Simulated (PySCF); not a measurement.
Can point charges reproduce the dipole moment of N-methylpyrrole, `CN1C=CC=C1`?

Coordinates (PBE0-D3(BJ)/def2-SVP, Å) and charges (e) from the PBE0/pcSseg-1 density (PySCF):

```
atom       x       y       z  Mulliken      IAO  Hirshfeld  ESP-fitted
  C1   1.854   0.004   0.217   -0.0519  -0.3033    -0.0492     -0.4317
  N2   0.421   0.003   0.089   -0.6000  -0.0621    -0.0080     +0.3507
  C3  -0.370  -1.113   0.039   +0.1406  -0.1267    -0.0433     -0.3433
  C4  -1.673  -0.714  -0.172   -0.1850  -0.2217    -0.1047     -0.2211
  C5  -1.666   0.704  -0.260   -0.1852  -0.2218    -0.1048     -0.2550
  C6  -0.359   1.112  -0.100   +0.1408  -0.1265    -0.0432     -0.3198
  H7   2.184   0.929   0.710   +0.1223  +0.1551    +0.0557     +0.1463
  H8   2.354  -0.068  -0.763   +0.1302  +0.1477    +0.0488     +0.1513
  H9   2.174  -0.845   0.835   +0.1224  +0.1550    +0.0556     +0.1480
 H10   0.060  -2.105   0.162   +0.0987  +0.1507    +0.0508     +0.2037
 H11  -2.537  -1.372  -0.244   +0.0841  +0.1514    +0.0458     +0.1822
 H12  -2.524   1.356  -0.413   +0.0841  +0.1514    +0.0458     +0.1896
 H13   0.081   2.108  -0.100   +0.0988  +0.1507    +0.0508     +0.1992
```

Q: Form Σ q r in debye for every column and set it beside the full dipole.

A: The full density gives (2.26, 0.01, 0.28) D, 2.28 D in size; dipole vectors point from the negative to the positive end.

| scheme | μx | μy | μz | size (D) | share of the full size (%) | angle to the full dipole (°) |
| --- | --- | --- | --- | --- | --- | --- |
| Mulliken | 2.86 | 0.00 | 0.23 | 2.87 | 126 | 3 |
| IAO | 2.51 | 0.01 | 0.33 | 2.53 | 111 | 0 |
| Hirshfeld | 2.02 | 0.01 | 0.28 | 2.03 | 89 | 1 |
| ESP-fitted | 2.25 | 0.01 | 0.30 | 2.27 | 100 | 1 |

Q: Which set comes closest?

A: Length of the difference vector: ESP-fitted 0.02 D, Hirshfeld 0.25 D, IAO 0.26 D, Mulliken 0.60 D. Closest: ESP-fitted. The schemes that divide the density aren't constrained to reproduce the dipole.

Q: What is left for the Hirshfeld atoms' own dipoles?

A: The Hirshfeld atoms' densities add up to the full density, so μ = Σ q r + Σ (atomic dipoles). The atomic dipoles sum to (2.26, 0.01, 0.28) − (2.02, 0.01, 0.28) = (0.24, 0.00, 0.00) D, 0.25 D in size.

Q: With the origin at the mean of the coordinates, (0.000, 0.000, 0.000) Å, which are the largest single terms, by size, of the IAO dipole along the direction of the full one?

A: C1 -2.72, H11 -1.86, H12 -1.86, C5 +1.79, C4 +1.79 D; all 13 atoms together +2.53 D. The single terms depend on the origin, their sum doesn't.

Q: Give the size of the full dipole in other units.

A: 2.28 D = 0.896 au = 0.474 e·Å = 7.60 × 10⁻³⁰ C·m.

Isolated species at its PBE0-D3(BJ)/def2-SVP geometry, gas phase.

These values come from a run that also computed NMR shieldings. The run took 16 s on one thread, x86-64 server, shared host.
